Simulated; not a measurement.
## One arrangement of a pair

The pair of C₂H₄ (SMILES C=C, atoms 1–6) and HCN (SMILES C#N, atoms 7–9), both closed shells, in one local arrangement (a lower one may exist), relaxed at PBE0-D4/def2-TZVP:

C1  (0.253, 0.764, -1.118)
C2  (-0.320, -0.419, -1.284)
H3  (-0.333, 1.665, -0.975)
H4  (1.331, 0.881, -1.130)
H5  (0.266, -1.319, -1.438)
H6  (-1.399, -0.534, -1.285)
C7  (0.067, -0.343, 2.386)
N8  (0.102, -0.500, 3.521)
H9  (0.034, -0.195, 1.322)
(Å)

Computed with an electronic-structure code (basis: def2-TZVPPD, with def2-QZVPPD for the basis limit); correlated methods freeze the cores. B3LYP uses VWN-RPA correlation. Extrapolation: Hartree–Fock as exp(−7.88 √X), correlation as X^−2.97. Interaction energies count from these two fragments, frozen as in the pair, with the counterpoise correction; negative means bound.

Problem. What is the interaction energy by CCSD(T) at an estimated basis limit (MP2 extrapolated from triple and quadruple zeta, plus CCSD(T) − MP2 in triple zeta)? (An estimate is asked for; the value comes from the calculation.)

Solution. The calculation gives: -10.0 kJ/mol. Hartree–Fock alone gives -5.1 kJ/mol at the basis limit. It counts from the two fragments frozen as in the pair.

The same quantity by other methods in triple zeta, and each one's difference from that estimate:
| method | E_int (kJ/mol) | difference |
| --- | --- | --- |
| PBE-D4 | -11.5 | -1.5 |
| revPBE-D4 | -9.8 | 0.1 |
| BLYP-D4 | -9.3 | 0.7 |
| r2SCAN-D4 | -10.2 | -0.2 |
| B97M-V | -10.1 | -0.1 |
| PBE0-D4 | -11.7 | -1.8 |
| B3LYP-D4 | -10.4 | -0.4 |
| HSE06-D4 | -11.8 | -1.8 |
| wB97X-V | -10.4 | -0.5 |
| wB97M-V | -10.3 | -0.4 |
| B2PLYP | -7.9 | 2.0 |
| HF | -5.2 | 4.8 |
| MP2 | -9.9 | 0.0 |
| CCSD | -8.3 | 1.6 |
| CCSD(T) | -9.1 | 0.8 |
Differences are method less estimate.

Basis-set superposition shift (counterpoise-corrected less uncorrected): CCSD(T) 1.6; MP2 1.7; HF 0.3; PBE0-D4 0.3; wB97M-V 0.4 kJ/mol.

T1 diagnostic: at most 0.015.

For scale, one of the runs: CCSD(T)/def2-TZVPPD, 233 basis functions, launched by `dft run in.yaml --threads 4 --pin off --events-out ev --progress --plain --max-ram 9574MiB`. Hardware: 4 CPU threads of an Arm Neoverse V1, shared host. Wall time 67 s; peak host memory 4.3 GiB.
